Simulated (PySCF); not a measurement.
PySCF was given this input:
```python
from pyscf import gto, scf, dft

mol = gto.Mole()
mol.atom = '''
    C     0.049790   -0.684144    0.000000
    C     1.522748   -0.286968    0.000000
    C    -0.842839    0.541121    0.000000
    H    -0.179108   -1.293917    0.879201
    H    -0.179108   -1.293917   -0.879201
    Cl   -2.575649    0.097943    0.000000
    H     1.772043    0.305904   -0.884730
    H     1.772043    0.305904    0.884730
    H    -0.669958    1.154036    0.886460
    H    -0.669958    1.154036   -0.886460
'''
mol.basis = 'sto-3g'
mol.charge = 0
mol.spin = 3
mol.verbose = 5
mol.build()

mf = dft.ROKS(mol)
mf.xc = 'pbe0'
mf.kernel()
```

Q: What does this run give for the nuclear repulsion energy, dipole moment, number of basis functions, Mulliken (on the basis functions themselves) charges in atom order, <S^2>?

A: 
| Quantity | Result |
|---|---|
| nuclear repulsion energy | 150.4832 Eh |
| dipole moment | 0.91 D |
| number of basis functions | 30 |
| Mulliken (on the basis functions themselves) charges in atom order | C1 -0.17, C2 -0.13, C3 -0.22, H4 0.07, H5 0.07, Cl6 0.12, H7 0.06, H8 0.06, H9 0.08, H10 0.08 |
| <S^2> | 3.750 |

These values belong to the quartet that `mol.spin = 3` sets, an excited state: the ground state of this radical (3-chloropropyl) is a doublet. The SCF solution isn't shown to be the lowest quartet either.
